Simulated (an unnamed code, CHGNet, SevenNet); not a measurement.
# Chalcopyrite AgInSe2: properties by level of theory

```
level (code)     lattice constant a (Å)  c axis length (Å)
---------------  ----------------------  -----------------
CHGNet 0.3.0                      6.218             11.989
SevenNet-0                        6.218             12.040
SevenNet-l3i5                     6.212             12.042
PBE (unnamed code)                      6.194             12.073
PBEsol (unnamed code)                   6.062             11.881
r²SCAN (unnamed code)                   6.148             11.884
```

Caveats: the relaxation could not lower the start's symmetry, so the cell can be a saddle point above a distorted one (all levels). The unnamed code's density-functional and Hartree–Fock values are scalar-relativistic unless marked +SOC, with PAW data made under PBE.

Computed values are for the static lattice.

The unnamed code is a quantum-chemistry and plane-wave program.
